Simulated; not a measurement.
Stretching the B1–H2 bond in BH (multiplicity 1 held). Energies count from the point at 1.233 Å.


Signs of static correlation in cc-pVDZ, with CASSCF(4,5), from runs.

```csv
R (Å),T1 of restricted CCSD,⟨S²⟩ of UHF,largest double amplitude of restricted CCSD,weight of the CASSCF reference in MRCISD,CASSCF natural occupations
0.986,0.012,0.529,0.134,0.980,1.99 1.84 0.08 0.08 0.01
1.110,0.012,0.499,0.127,0.980,1.99 1.85 0.08 0.08 0.01
1.233,0.013,0.467,0.119,0.980,1.98 1.85 0.07 0.07 0.02
1.356,0.014,0.432,0.110,0.980,1.97 1.85 0.07 0.07 0.03
1.480,0.015,0.397,0.098,0.980,1.97 1.86 0.07 0.07 0.04
1.665,0.018,0.344,0.117,0.980,1.95 1.86 0.07 0.07 0.06
1.850,0.023,0.322,0.168,0.980,1.93 1.85 0.09 0.07 0.07
2.158,0.038,0.619,0.264,0.980,1.90 1.81 0.17 0.06 0.06
2.466,0.062,0.831,0.372,0.979,1.89 1.71 0.28 0.06 0.06
2.836,0.099,0.938,___,0.978,1.89 1.54 0.46 0.06 0.06
3.329,___,0.987,0.724,0.977,1.89 1.32 0.68 0.06 0.06
3.946,0.183,1.003,0.919,0.977,1.89 1.15 0.85 0.05 0.05
4.932,0.202,1.007,1.060,0.977,1.89 1.04 0.96 0.05 0.05
```

Q: Complete the blanks.

A: 
- 2.836, largest double amplitude of restricted CCSD: 0.520
- 3.329, T1 of restricted CCSD: 0.146

Doubts at one or more of the structures used: a restricted determinant that unrestricted orbitals would lower (R-CCSD(T)/cc-pVDZ); T1 above 0.05 (R-CCSD(T)/cc-pVDZ, U-CCSD(T)/cc-pVDZ); other coupled-cluster roots lie near (R-CCSD(T)/cc-pVDZ); a spin-contaminated determinant (U-CCSD(T)/cc-pVDZ).
